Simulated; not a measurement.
Results of dielectric-dependent PBE hybrid (PAW) for diamond.

Settings: plane-wave cutoff 460 eV, 12×12×12 k mesh, Fermi–Dirac smearing 0.01 eV, exact-exchange fraction 0.171 as found, scalar-relativistic PAW data made under PBE.

Cell (measured lattice):

```cif
data_C8
_chemical_formula_sum 'C8'
_space_group_name_H-M_alt 'Fd-3m :1'
_space_group_IT_number 227
_space_group_name_Hall 'F 4d 2 3 -1d'
_cell_length_a 3.56700
_cell_length_b 3.56700
_cell_length_c 3.56700
_cell_angle_alpha 90.000
_cell_angle_beta 90.000
_cell_angle_gamma 90.000
loop_
_atom_site_label
_atom_site_type_symbol
_atom_site_symmetry_multiplicity
_atom_site_Wyckoff_symbol
_atom_site_fract_x
_atom_site_fract_y
_atom_site_fract_z
_atom_site_occupancy
C1 C 8 b 0.50000 0.50000 0.50000 1
```
(The calculation used a cell of 2 atoms; values per cell refer to that cell.)

Problem. What does this level give for the band gap, smallest direct gap on the k points sampled and width of the whole s-p valence band?

Solution. 
- band gap = 5.43 eV (indirect)
- smallest direct gap on the k points sampled = 7.03 eV
- width of the whole s-p valence band = 22.93 eV

Note: cell and atoms aren't relaxed at this level (pressure -5.2 GPa).
